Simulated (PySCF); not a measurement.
A series of substituents X on one scaffold: vinyl-X. Gas-phase values, no solvent. One relaxed conformer stands for each flexible species; it need not be the lowest. Strings in code marks are SMILES.

The numbers are results of PBE-D3(BJ)/def2-TZVP // B3LYP-D3(BJ)/def2-TZVP run with PySCF 2.14.0, not measurements. All candidates: neutral, multiplicity 1. Delta-SCF ions had no search for a lower state. Excitations are Tamm–Dancoff values on a coarser integration grid. The basis has no diffuse functions, so Rydberg states are missing or too high.

| Item | Result |
|---|---|
| S1 excitation (TDA) | 1.90 eV |
| vertical ionisation energy (Delta-SCF) | 8.58 eV |
| brightest of the four lowest singlets (TDA) | 5.37 eV |

### Question
Say which member has these values.
A) `C=CC`
B) `C=CC=S` (C–C–C–S torsion 180°)
C) `C=C[SiH3]`
D) `C=CC(C)=O` (C–C–C–O torsion 0°)

### Answer
B, `C=CC=S` (C–C–C–S torsion 180°). The others give `C=CC(C)=O` (C–C–C–O torsion 0°): 3.20 eV, 9.34 eV, 6.12 eV; `C=CC`: 7.16 eV, 9.75 eV, 7.92 eV; `C=C[SiH3]`: 6.44 eV, 10.05 eV, 6.89 eV
